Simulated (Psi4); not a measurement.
# C3H8O (methoxyethane) at BHLYP/6-31G(d) (spherical functions)

Aim: the energy change on altering one bond length of C3H8O (methoxyethane) at BHLYP/6-31G* (spherical functions), from 2 runs. 

The results are computed with Psi4 1.11.

1 further run of the same task is left out (set aside as unsound or not needed).

**1. The molecule**

C3H8O has 12 atoms, charge 0, and is taken as a singlet. As SMILES, `CCOC`. The shape is that of a PBE0-D4/def2-TZVP optimisation. This is one conformer, not always the lowest.

Bond lengths: C1–C2 1.507 Å, C2–O3 1.405 Å, O3–C4 1.399 Å, C1–H5 1.092 Å, C1–H6 1.092 Å, C1–H7 1.092 Å, C2–H8 1.102 Å, C2–H9 1.102 Å, C4–H10 1.090 Å, C4–H11 1.100 Å, C4–H12 1.100 Å. Some angles: C1–C2–O3 108.9°, C2–O3–C4 112.4°, C1–C2–H8 110.6°, C1–C2–H9 110.6°, O3–C2–H8 109.9°, O3–C2–H9 109.9°, C2–C1–H5 110.6°, C2–C1–H6 110.6°, C2–C1–H7 110.4°, O3–C4–H10 107.7°.

**2. Energy and forces at BHLYP/6-31G(d) (spherical functions)**

job.inp reads:

```
memory 1.6 GB

molecule m {
  0 1
  C     -1.552400     0.504300     0.733800
  C     -0.424200    -0.307900     0.152000
  O      0.626400     0.556900    -0.197600
  C      1.717300    -0.124000    -0.747300
  H     -1.913800     1.234400     0.007100
  H     -1.218500     1.042600     1.623000
  H     -2.383900    -0.145800     1.014400
  H     -0.764400    -0.862800    -0.737000
  H     -0.068400    -1.054400     0.880100
  H      2.482200     0.614500    -0.988900
  H      2.138100    -0.852700    -0.039400
  H      1.438600    -0.660100    -1.666100
  symmetry c1
}

set {
  puream               true
  e_convergence        1e-09
  d_convergence        1e-08
  scf_type             pk
  dft_radial_points    99
  dft_spherical_points 590
}

e, wfn = gradient("bhhlyp/6-31G*", return_wfn=True)
oeprop(wfn, "MAYER_INDICES", "LOWDIN_CHARGES", "WIBERG_LOWDIN_INDICES")
print_variables()
```

Launch:

```
$ psi4 job.inp job.out -n 1
```

job.out:

```text
[...]
  Running in c1 symmetry.
[...]
  Nuclear repulsion =  134.219734989060754
[...]
  Multiplicity = 1
[...]
  Nalpha       = 17
  Nbeta        = 17
[...]
    Number of basis functions: 72
[...]
   @RKS iter   1:  -194.05697881342695   -5.30299e-01   7.69248e-03 DIIS/ADIIS
[...]
   @RKS iter  10:  -194.21946401233421   -7.30438e-12   9.12203e-09 DIIS
[...]
    Orbital Energies [Eh]
    ---------------------
    Doubly Occupied:
       1A    -19.683718     2A    -10.627398     3A    -10.622059
       4A    -10.569428     5A     -1.168537     6A     -0.867891
       7A     -0.769931     8A     -0.695205     9A     -0.557822
      10A     -0.556846    11A     -0.524131    12A     -0.486658
      13A     -0.446317    14A     -0.422787    15A     -0.414012
      16A     -0.380403    17A     -0.319106
[...]
  @RKS Final Energy:  -194.21946401233421
   => Energetics <=
    Nuclear Repulsion Energy =            134.2197349890607541
    One-Electron Energy =                -528.2520037808834559
    Two-Electron Energy =                 214.2756202795650609
    DFT Exchange-Correlation Energy =     -14.4628155000765339
    Empirical Dispersion Energy =           0.0000000000000000
    VV10 Nonlocal Energy =                  0.0000000000000000
    Total Energy =                       -194.2194640123342140
[...]
 Multipole Moments:
 ------------------------------------------------------------------------------------
     Multipole            Electronic (a.u.)      Nuclear  (a.u.)        Total (a.u.)
 ------------------------------------------------------------------------------------
 L = 1.  Multiply by 2.5417464519 to convert [e a0] to [Debye]
 Dipole X            :          1.0955377           -1.0955661           -0.0000284
 Dipole Y            :          1.2871720           -1.7742759           -0.4871039
 Dipole Z            :         -0.3195179            0.2619444           -0.0575735
 Magnitude           :                                                    0.4904946
[...]
  -Total Gradient:
     Atom            X                  Y                   Z
    ------   -----------------  -----------------  -----------------
       1        0.003721277040    -0.002845070970    -0.001993678196
       2       -0.003446891009     0.004093940919     0.001958347269
       3       -0.000133599578     0.004843745286     0.000630577646
       4       -0.001401621192     0.000293585610     0.000676566748
       5       -0.001342099363     0.002319820349    -0.002431871747
       6        0.001038700823     0.001692500503     0.003090577349
       7       -0.002405318028    -0.002085997708     0.000785583069
       8       -0.001381562821    -0.002369665254    -0.003999247359
       9        0.001730351600    -0.003219242826     0.003194718342
      10        0.003046922687     0.002560065535    -0.001018966001
      11        0.001719968726    -0.003038033062     0.002900921601
      12       -0.001149854009    -0.002246469219    -0.003792036890
[...]
```

It took 15 s on 1 thread of Intel Xeon 6975P-C (Granite Rapids), shared host; peak memory 0.89 GiB.

**3. The distorted shape, same level**

input.dat reads:

```
memory 1600 MB

molecule {
  0 1
  C     -1.217952     1.147635     1.836385
  C     -0.089752     0.335435     1.254585
  O      0.960848     1.200235     0.904985
  C      2.051748     0.519335     0.355285
  H     -1.579352     1.877735     1.109685
  H     -0.884052     1.685935     2.725585
  H     -2.049452     0.497535     2.116985
  H     -0.429952    -0.219465     0.365585
  H      0.266048    -0.411065     1.982685
  H      2.816648     1.257835     0.113685
  H      2.472548    -0.209365     1.063185
  H      1.438600    -0.660100    -1.666100
  units angstrom
  symmetry c1
}

set {
  basis 6-31G*
  puream true
  e_convergence 1e-09
  d_convergence 1e-08
  scf_type pk
  dft_radial_points 99
  dft_spherical_points 590
}

e, wfn = gradient('bhhlyp', return_wfn=True)
oeprop(wfn, 'QUADRUPOLE', 'MAYER_INDICES', 'DIPOLE')
```

Launch:

```
$ psi4 input.dat output.dat -n 1
```

output.dat:

```text
[...]
  Running in c1 symmetry.
[...]
  Nuclear repulsion =  131.155585552755639
[...]
  Multiplicity = 1
[...]
  Nalpha       = 17
  Nbeta        = 17
[...]
    Number of basis functions: 72
[...]
   @RKS iter   1:  -193.79642522881394   -5.81804e-01   8.34715e-03 ADIIS/DIIS
[...]
   @RKS iter  13:  -194.03887841152635   -6.53699e-13   2.39362e-09 DIIS
[...]
  @RKS Final Energy:  -194.03887841152635
   => Energetics <=
    Nuclear Repulsion Energy =            131.1555855527556389
    One-Electron Energy =                -521.3064035511524708
    Two-Electron Energy =                 210.4587320361509342
    DFT Exchange-Correlation Energy =     -14.3467924492804215
    Empirical Dispersion Energy =           0.0000000000000000
    VV10 Nonlocal Energy =                  0.0000000000000000
    Total Energy =                       -194.0388784115263547
[...]
  -Total Gradient:
     Atom            X                  Y                   Z
    ------   -----------------  -----------------  -----------------
       1        0.002339509238    -0.004763812014    -0.002815796192
       2        0.011148513223     0.013090350857    -0.004713586847
       3       -0.036450739600     0.033070104914     0.036184534093
       4        0.022190323672    -0.024549635692    -0.017553707535
       5       -0.001127533215     0.002553243157    -0.002442773119
       6        0.001838918029     0.001423109515     0.002541632725
       7       -0.003171556438    -0.001906780791     0.001128532428
       8       -0.005887737467    -0.005307544762    -0.003809698317
       9        0.000871702696    -0.004654942930     0.004288697820
      10        0.009226837344     0.006751966541     0.014909849491
      11        0.012169433848     0.009822265486     0.018270499344
      12       -0.013146695087    -0.025527138511    -0.045991890094
[...]
 Multipole Moments:
 ------------------------------------------------------------------------------------
     Multipole            Electronic (a.u.)      Nuclear  (a.u.)        Total (a.u.)
 ------------------------------------------------------------------------------------
 L = 1.  Multiply by 2.5417464519 to convert [e a0] to [Debye]
 Dipole X            :          1.3353931           -1.3669825           -0.0315894
 Dipole Y            :          2.2964146           -2.2963651            0.0000495
 Dipole Z            :          1.5236153           -0.6328424            0.8907729
 Magnitude           :                                                    0.8913329
 L = 2.  Multiply by 1.3450342976 to convert [e a0^2] to [Debye ang]
 Quadrupole XX       :       -229.5589517          212.5642428          -16.9947089
 Quadrupole XY       :         25.6223068          -24.8612409            0.7610659
[...]
```

It took 18 s on 1 thread of Intel Xeon 6975P-C (Granite Rapids), shared host; peak memory 0.89 GiB.

**4. Outcome**

Level: BHLYP/6-31G* (spherical functions).

| quantity | value |
| --- | --- |
| first shape: total energy | -194.21946 Eh |
| first shape: dipole moment | 1.25 D |
| first shape: HOMO energy | -8.68 eV |
| first shape: LUMO energy | 3.82 eV |
| first shape: HOMO–LUMO gap | 12.50 eV |
| first shape: largest force on an atom | 0.293 eV/Å |
| distorted shape: total energy | -194.03888 Eh |
| distorted shape: dipole moment | 2.27 D |
| distorted shape: HOMO energy | -7.16 eV |
| distorted shape: LUMO energy | -1.40 eV |
| distorted shape: HOMO–LUMO gap | 5.76 eV |
| distorted shape: largest force on an atom | 3.141 eV/Å |
| energy change with the C4–H12 bond stretched from 1.100 to 2.419 Å | 4.914 eV |

With the C4–H12 bond stretched from 1.100 to 2.419 Å the energy rises by 4.91 eV (474 kJ/mol). The first shape isn't relaxed at this level, so the change isn't measured from a minimum. A restricted reference can't describe the breaking bond well at this length. The largest force (first shape) is 0.29 eV/Å: the shape isn't a stationary point for this species at this level.
